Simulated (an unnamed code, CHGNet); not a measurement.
For Zn₃P₂ (P4₂/nmc, No. 137), the machine-learned potential CHGNet-r²SCAN (trained on r²SCAN data) gives:

| Quantity | Result |
|---|---|
| equilibrium lattice constant a | 7.970 Å |
| lattice parameter c | 11.460 Å |

Question: What does r²SCAN+rVV10 in the unnamed code (plane waves, PAW) give for the same quantities?

Answer: 
- lattice constant a: 7.998 Å (rises by 0.4 %)
- lattice parameter c: 11.287 Å (decreases by 1.5 %)

Changes are worked out from the printed values.

Unless a cell is named, each level is at its own relaxed cell.

Caveats: the relaxation could not lower the start's symmetry, so the cell can be a saddle point above a distorted one (CHGNet-r²SCAN, r²SCAN+rVV10). The unnamed code's density-functional and Hartree–Fock values are scalar-relativistic unless marked +SOC, with PAW data made under PBE.

The unnamed code is a quantum-chemistry and plane-wave program.
